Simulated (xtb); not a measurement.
xtb input (GFN2-xTB):

```bash
xtb mol.xyz --gfn 2 --sp --chrg 0 --uhf 0
```
mol.xyz:
```
10

C     -0.01831353    -0.22571553     1.21152738
N     -0.01645639     0.58055635     0.00241189
C     -0.04281511    -0.21633908    -1.21261938
H      0.79457957    -0.96984525     1.25371388
H      0.06101238     0.42028397     2.08676885
H     -0.96384423    -0.76890494     1.28362309
H      0.79201558     1.18956731    -0.00340397
H      0.76900106    -0.96005667    -1.27698220
H      0.01885451     0.43641726    -2.08426242
H     -0.98965234    -0.75902850    -1.26978846
```

End of the output:

```
         :::::::::::::::::::::::::::::::::::::::::::::::::::::
         ::                     SUMMARY                     ::
         :::::::::::::::::::::::::::::::::::::::::::::::::::::
         :: total energy             -10.753951757484 Eh    ::
         :: gradient norm              0.009168542121 Eh/a0 ::
         :: HOMO-LUMO gap             11.000506026292 eV    ::
         ::.................................................::
         :: SCC energy               -10.891929540450 Eh    ::
         :: -> isotropic ES            0.008247852807 Eh    ::
         :: -> anisotropic ES          0.004487654299 Eh    ::
         :: -> anisotropic XC          0.010339636677 Eh    ::
         :: -> dispersion             -0.003496215630 Eh    ::
         :: repulsion energy           0.137977782965 Eh    ::
         :: add. restraining           0.000000000000 Eh    ::
         :: total charge               0.000000000000 e     ::
         :::::::::::::::::::::::::::::::::::::::::::::::::::::

           -------------------------------------------------
          |                Property Printout                |
           -------------------------------------------------

    * Orbital Energies and Occupations

         #    Occupation            Energy/Eh            Energy/eV
      -------------------------------------------------------------
         1        2.0000           -0.6274235             -17.0731
         2        2.0000           -0.6022664             -16.3885
         3        2.0000           -0.5642349             -15.3536
         4        2.0000           -0.5270703             -14.3423
         5        2.0000           -0.5034459             -13.6995
         6        2.0000           -0.5028188             -13.6824
         7        2.0000           -0.4676458             -12.7253
         8        2.0000           -0.4529240             -12.3247
         9        2.0000           -0.4461342             -12.1399
        10        2.0000           -0.3532957              -9.6137 (HOMO)
        11                          0.0509655               1.3868 (LUMO)
        12                          0.1193223               3.2469
        13                          0.1215659               3.3080
        14                          0.1541578               4.1948
        15                          0.1858232               5.0565
        16                          0.2011665               5.4740
Note: The following floating-point exceptions are signalling: IEEE_UNDERFLOW_FLAG IEEE_DENORMAL
normal termination of xtb
        17                          0.2075521               5.6478
        18                          0.2533777               6.8948
        19                          0.2684368               7.3045
      -------------------------------------------------------------
                  HL-Gap            0.4042612 Eh           11.0005 eV
             Fermi-level           -0.1511651 Eh           -4.1134 eV

     #   Z          covCN         q      C6AA      α(0)
     1   6 C        3.691    -0.025    21.211     6.591
     2   7 N        2.675    -0.249    26.476     7.642
     3   6 C        3.691    -0.025    21.211     6.591
     4   1 H        0.923     0.010     2.896     2.661
     5   1 H        0.924     0.036     2.508     2.476
     6   1 H        0.924     0.038     2.474     2.460
     7   1 H        0.860     0.132     1.528     1.936
     8   1 H        0.923     0.010     2.896     2.661
     9   1 H        0.924     0.036     2.508     2.476
    10   1 H        0.924     0.038     2.474     2.460

 Mol. C6AA /au·bohr⁶  :        638.511818
 Mol. C8AA /au·bohr⁸  :      12459.143410
 Mol. α(0) /au        :         37.954934

Wiberg/Mayer (AO) data.
largest (>0.10) Wiberg bond orders for each atom

 ---------------------------------------------------------------------------
     #   Z sym  total        # sym  WBO       # sym  WBO       # sym  WBO
 ---------------------------------------------------------------------------
     1   6 C    3.987 --     2 N    1.028     5 H    0.985     6 H    0.984
                             4 H    0.975
     2   7 N    3.065 --     1 C    1.028     3 C    1.028     7 H    0.961
     3   6 C    3.987 --     2 N    1.028     9 H    0.985    10 H    0.984
                             8 H    0.975
     4   1 H    1.000 --     1 C    0.975
     5   1 H    0.999 --     1 C    0.985
     6   1 H    0.999 --     1 C    0.984
     7   1 H    0.983 --     2 N    0.961
     8   1 H    1.000 --     3 C    0.975
     9   1 H    0.999 --     3 C    0.985
    10   1 H    0.999 --     3 C    0.984
 ---------------------------------------------------------------------------

Topologies differ in total number of bonds
Writing topology from bond orders to xtbtopo.mol

molecular dipole:
                 x           y           z       tot (Debye)
 q only:        0.102      -0.042      -0.001
   full:        0.410      -0.204      -0.005       1.165
molecular quadrupole (traceless):
                xx          xy          yy          xz          yz          zz
 q only:       -0.415       0.911      -0.368       0.016      -0.014       0.783
  q+dip:        0.407       1.670      -0.603       0.004      -0.020       0.196
   full:       -0.049       1.825      -0.656       0.015      -0.024       0.705

           -------------------------------------------------
          | TOTAL ENERGY              -10.753951757484 Eh   |
          | GRADIENT NORM               0.009168542121 Eh/α |
          | HOMO-LUMO GAP              11.000506026292 eV   |
           -------------------------------------------------

------------------------------------------------------------------------
------------------------------------------------------------------------
 total:
 SCF:
```
